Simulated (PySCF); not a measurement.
Numbering as in the mapped SMILES `[CH3:1][CH:2]([CH3:3])[CH:4]=[O:5]`. Each H is labelled by its parent atom.

- structure optimised with GFN2-xTB
- σ from GIAO-PBE0/pcSseg-1
- J couplings at B3LYP/pcJ-1 (without the spin–dipole term)
- code: PySCF 2.14
- no relativistic terms, in vacuum, rapidly exchanging positions averaged, one computed conformer

Shifts are taken against calculated references (same method and geometry level): TMS for 1H.

The spectrum was simulated from the full spin Hamiltonian at 400 MHz with 1.0 Hz Lorentzian lines, from shifts rounded to 0.01 ppm and J to 0.1 Hz, couplings under 1 Hz left out.

**Question.** List the maxima of its 1H spectrum with integrals.

**Answer.** 
Maxima in ppm (height), grouped by integral:
1H: 9.618 (17), 9.602 (17)
1H: 2.136 (4), 2.120 (5), 2.118 (6), 2.103 (6), 2.101 (5), 2.085 (4), 2.067 (2)
6H: 1.099 (100), 1.081 (96)

**Question.** Summarise it as multiplets with assignments.

**Answer.** 1H NMR (400 MHz, computed): δ 9.61 (d, J = 6.1 Hz, 1H, H(C4)), 2.11 (sept of d, J = 7.1, 6.1 Hz, 1H, H(C2)), 1.09 (d, J = 7.1 Hz, 6H, H(C1)/H(C3)). These are first-order names; overlap and second-order distortion can hide them in the list.

Splittings below 1 Hz are ignored in the labels, and close J values are merged. Unscaled 3J(H,H) at this level run about 10 % above measured values. Couplings across =CH–CH2 type bonds come from one rotamer and its mirror image, and can be 1–2 Hz further off. Only one conformer was computed, so three-bond couplings in flexible chains and rings are approximate.

Wall-clock times with 13 atoms in the input: PBE0/pcSseg-1 NMR shielding, 13 s; B3LYP/pcJ-1 indirect spin-spin coupling, 34 s. They ran on one thread (processor not recorded). This isn't a like-for-like benchmark.
